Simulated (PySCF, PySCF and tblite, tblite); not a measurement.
# 2H-Pyran, tetrahydro- (C₅H₁₀O): conformers and averaged spectra, part 2 of 2

PySCF and tblite. Atoms count from 0. Earlier steps stand in the parts before.

## 7. The ensemble: properties at WP04/pcSseg-1 in chloroform

The job: settings as JSON, then the geometry in Å.

```
{"job": {"study": "conf", "smiles": "C1CCOCC1", "search": {"seed": 4110, "n_embed": 90, "ff_keep": 14, "window": 3.0, "nmax": 8, "temps": [150, 200, 250, 298.15, 400], "t_ref": 298.15, "order": 0.001, "geom": true}, "level": {"nmr": {"xc": "WP04", "basis": "pcSseg-1", "solvent": "chloroform"}, "sp": {"xc": "CAM-B3LYP", "basis": "def2-TZVP", "solvent": "chloroform"}, "j": {"xc": "B3LYP", "basis": {"default": "pcSseg-1", "H": "pcJ-1"}, "nuclei": ["H", "F", "P", "Si", "B"], "top": 4}}, "kind": "conf"}, "charge": 0, "multiplicity": 1}
C     -0.305029    -1.014184    -0.656174
C      0.971207    -0.949757     0.177093
C      1.390690     0.498235     0.383890
O      0.363968     1.262407     0.960536
C     -0.795166     1.292845     0.169013
C     -1.366722    -0.099860    -0.052822
H     -0.082610    -0.681249    -1.686705
H     -0.673592    -2.049459    -0.734962
H      1.789752    -1.513077    -0.300387
H      0.793675    -1.408805     1.164822
H      1.691710     0.940104    -0.591218
H      2.256330     0.571302     1.059412
H     -1.515490     1.942620     0.688561
H     -0.572046     1.762932    -0.813795
H     -2.258282    -0.041192    -0.698576
H     -1.695995    -0.503919     0.919902
```

The program printed:

```text
conformer  sym    E(xTB)   E(DFT)   G(298.15 K)  weight  dipole/D
    1     Cs      0.000    0.000    0.000   1.0000    1.793

mean shielding (ppm) by class
class atoms           150 K      200 K      250 K   298.15 K      400 K
  0 C  0            145.305    145.305    145.305    145.305    145.305
  1 C  1,5          142.924    142.924    142.924    142.924    142.924
  2 C  2,4          101.926    101.926    101.926    101.926    101.926
  3 O  3            276.836    276.836    276.836    276.836    276.836
  4 H  6,7           30.126     30.126     30.126     30.126     30.126
  5 H  8,9,14        30.233     30.233     30.233     30.233     30.233
  6 H  10,11,12      28.156     28.156     28.156     28.156     28.156
```

It took 60 s on 1 thread of Arm Neoverse V1, shared host. This counts the runs that the step sums up.

The search (ETKDG and KDG, MMFF94s, GFN2-xTB) embedded 90 structures, kept 3 distinct ones after the force field and 1 after xTB; 1 was carried on (window 3.0 kcal/mol at the search's own energies). Energies: CAM-B3LYP/def2-TZVP in chloroform with D3(BJ).

Conformer by conformer (298 K):

| no. | group | mirror pair | ΔE xTB | ΔE DFT | ΔG | weight (%) | μ (D) | A, B, C (GHz) |
| --- | --- | --- | --- | --- | --- | --- | --- | --- |
| 1 | Cs | no | 0.00 | 0.00 | 0.00 | 100.0 | 1.79 | 4.71, 4.54, 2.62 |

Energies in kcal/mol. ΔG holds xTB vibrations and rotation, symmetry numbers and mirror pairs.

Shifts against references run at the same level (¹⁷O H2O 324.9, ¹³C TMS 173.1, ¹H TMS 31.55 ppm of shielding), by class of atoms, at 298 K:

| atoms | environment | average |
| --- | --- | --- |
| C2, C4 | sp3 CH2 bonded to O | 71.2 |
| C1, C5 | sp3 CH2 in a ring | 30.2 |
| C0 | sp3 CH2 in a ring | 27.8 |
| H10, H11, H12, H13 | hydrogen on an sp3 CH2 bonded to O | 3.39 |
| H6, H7 | hydrogen on an sp3 CH2 in a ring | 1.42 |
| H8, H9, H14, H15 | hydrogen on an sp3 CH2 in a ring | 1.31 |
| O3 | ether oxygen | 48.1 |

Couplings (Hz, B3LYP/pcSseg-1+pcJ-1; one pair named for each class, the eight largest averages at most for each number of bonds), from conformers that hold 100 % of the weight:

| pair | bonds | average |
| --- | --- | --- |
| H6–H7 | 2 | -14.7 |
| H8–H9 | 2 | -14.6 |
| H10–H11 | 2 | -13.0 |
| H6–H9 | 3 | 8.6 |
| H8–H11 | 3 | 7.4 |
| H6–H8 | 3 | 4.4 |
| H8–H10 | 3 | 3.8 |
| H6–H10 | 4 | 0.8 |
| H10–H12 | 4 | -0.8 |
| H8–H14 | 4 | 0.7 |
| H6–H11 | 4 | -0.7 |
| H8–H15 | 4 | -0.7 |

Effective distances for nuclear Overhauser effects, ⟨r⁻⁶⟩^(−1/6) as a mean over all pairs of two classes, so longer than the nearest pair where a class holds remote atoms (Å): H6···H8 2.59; H8···H10 2.86; H6···H10 3.20.

## 8. Shieldings, conformer 1: HF/pcSseg-1

The job: settings as JSON, then the geometry in Å.

```
{"job": {"xc": "HF", "basis": "pcSseg-1", "kind": "nmr", "pop": false}, "charge": 0, "multiplicity": 1}
C     -0.305029    -1.014184    -0.656174
C      0.971207    -0.949757     0.177093
C      1.390690     0.498235     0.383890
O      0.363968     1.262407     0.960536
C     -0.795166     1.292845     0.169013
C     -1.366722    -0.099860    -0.052822
H     -0.082610    -0.681249    -1.686705
H     -0.673592    -2.049459    -0.734962
H      1.789752    -1.513077    -0.300387
H      0.793675    -1.408805     1.164822
H      1.691710     0.940104    -0.591218
H      2.256330     0.571302     1.059412
H     -1.515490     1.942620     0.688561
H     -0.572046     1.762932    -0.813795
H     -2.258282    -0.041192    -0.698576
H     -1.695995    -0.503919     0.919902
```

The program printed:

```text
final grid: 120968 points
cycle   1  E = -269.8757940740  dE =  1.358e+00  |g| = 5.918e-01  |ddm| = 3.281e+00
cycle   2  E = -269.9528850236  dE = -7.709e-02  |g| = 3.050e-01  |ddm| = 5.487e-01
cycle   3  E = -269.9698096571  dE = -1.692e-02  |g| = 7.519e-02  |ddm| = 2.251e-01
cycle   4  E = -269.9712781154  dE = -1.468e-03  |g| = 1.240e-02  |ddm| = 6.968e-02
cycle   5  E = -269.9713226550  dE = -4.454e-05  |g| = 3.425e-03  |ddm| = 1.754e-02
cycle   6  E = -269.9713263533  dE = -3.698e-06  |g| = 8.167e-04  |ddm| = 4.066e-03
cycle   7  E = -269.9713266868  dE = -3.335e-07  |g| = 2.388e-04  |ddm| = 1.934e-03
cycle   8  E = -269.9713267140  dE = -2.718e-08  |g| = 8.041e-05  |ddm| = 4.784e-04
cycle   9  E = -269.9713267168  dE = -2.792e-09  |g| = 1.300e-05  |ddm| = 1.512e-04
cycle  10  E = -269.9713267169  dE = -8.515e-11  |g| = 3.462e-06  |ddm| = 2.420e-05
converged SCF energy = -269.9713267169

GIAO shielding tensors (ppm)
atom      isotropic    diamagn.    paramagn.     s11        s22        s33       span
  0 C      167.994     244.478     -76.484    162.838    166.701    174.442     11.604
  1 C      164.926     245.661     -80.735    156.278    165.817    172.682     16.405
  2 C      129.362     240.206    -110.843    110.092    116.527    161.469     51.377
  3 O      318.945     396.779     -77.834    275.350    326.716    354.769     79.418
  4 C      129.354     240.201    -110.847    110.077    116.513    161.473     51.396
  5 C      164.928     245.662     -80.733    156.272    165.818    172.695     16.423
  6 H       30.567      30.650      -0.084     27.075     28.242     36.383      9.308
  7 H       30.176      29.950       0.226     25.446     27.489     37.593     12.147
  8 H       30.698      29.928       0.770     26.279     27.895     37.919     11.640
  9 H       30.273      30.247       0.026     26.671     27.971     36.177      9.506
 10 H       28.858      29.492      -0.634     24.386     27.953     34.236      9.850
 11 H       28.131      28.504      -0.373     23.352     26.821     34.220     10.868
 12 H       28.131      28.502      -0.371     23.351     26.822     34.219     10.868
 13 H       28.859      29.491      -0.632     24.385     27.955     34.236      9.851
 14 H       30.698      29.926       0.772     26.280     27.894     37.919     11.639
 15 H       30.273      30.245       0.028     26.672     27.969     36.177      9.505
```

It took 6.2 s on 1 thread of Arm Neoverse V1, shared host; peak memory 0.97 GiB.

Key values: HOMO -10.95 eV, LUMO 4.36 eV; dipole 1.63 D.

## 9. The ensemble: properties at HF/pcSseg-1

The job: settings as JSON, then the geometry in Å.

```
{"job": {"study": "conf", "smiles": "C1CCOCC1", "search": {"seed": 4110, "n_embed": 90, "ff_keep": 14, "window": 3.0, "nmax": 8, "temps": [150, 200, 250, 298.15, 400], "t_ref": 298.15, "order": 0.001, "geom": true}, "level": {"nmr": {"xc": "HF", "basis": "pcSseg-1"}, "change": "HF/pcSseg-1", "top": 4}, "kind": "conf"}, "charge": 0, "multiplicity": 1}
C     -0.305029    -1.014184    -0.656174
C      0.971207    -0.949757     0.177093
C      1.390690     0.498235     0.383890
O      0.363968     1.262407     0.960536
C     -0.795166     1.292845     0.169013
C     -1.366722    -0.099860    -0.052822
H     -0.082610    -0.681249    -1.686705
H     -0.673592    -2.049459    -0.734962
H      1.789752    -1.513077    -0.300387
H      0.793675    -1.408805     1.164822
H      1.691710     0.940104    -0.591218
H      2.256330     0.571302     1.059412
H     -1.515490     1.942620     0.688561
H     -0.572046     1.762932    -0.813795
H     -2.258282    -0.041192    -0.698576
H     -1.695995    -0.503919     0.919902
```

The program printed:

```text
conformer  sym    E(xTB)   E(DFT)   G(298.15 K)  weight  dipole/D
    1     Cs      0.000    0.000    0.000   1.0000    1.635

mean shielding (ppm) by class
class atoms           150 K      200 K      250 K   298.15 K      400 K
  0 C  0            167.994    167.994    167.994    167.994    167.994
  1 C  1,5          164.927    164.927    164.927    164.927    164.927
  2 C  2,4          129.358    129.358    129.358    129.358    129.358
  3 O  3            318.945    318.945    318.945    318.945    318.945
  4 H  6,7           30.371     30.371     30.371     30.371     30.371
  5 H  8,9,14        30.485     30.485     30.485     30.485     30.485
  6 H  10,11,12      28.495     28.495     28.495     28.495     28.495
```

Wall time 6.2 s (1 thread of Arm Neoverse V1, shared host). This counts the runs that the step sums up.

Against the first level, at 298 K (shifts, ppm; largest changes first):

| atoms | WP04/pcSseg-1 in chloroform | HF/pcSseg-1 | change |
| --- | --- | --- | --- |
| O3 | 48.1 | 14.4 | -33.7 |
| C2, C4 | 71.2 | 61.5 | -9.7 |
| C0 | 27.8 | 22.9 | -5.0 |
| C1, C5 | 30.2 | 25.9 | -4.3 |
| H10, H11, H12, H13 | 3.39 | 3.19 | -0.20 |
| H8, H9, H14, H15 | 1.31 | 1.20 | -0.11 |
| H6, H7 | 1.42 | 1.32 | -0.11 |

Weights: from CAM-B3LYP/def2-TZVP in chloroform energies 1: 100 %; from HF/pcSseg-1 energies 1: 100 % (with a dispersion term where the level has one and the same thermal terms, so they don't follow from the SCF energies alone). Times: 60 s and 6.2 s.

## 10. Results

What follows sums up all 2 parts.

```
                                         quantity                                                 value
                                       conformers  1; the first in weight is no. 1 (Cs), 100 % at 298 K
                          root-mean-square dipole                                                1.79 D
averaged ¹³C shifts (WP04/pcSseg-1 in chloroform)                                  71.2, 30.2, 27.8 ppm
 averaged ¹H shifts (WP04/pcSseg-1 in chloroform)                                  3.39, 1.42, 1.31 ppm
```

The search found one conformer in the window, so the averages are its own values. Going from WP04/pcSseg-1 in chloroform to HF/pcSseg-1 moves O3 most, by 33.7 ppm.
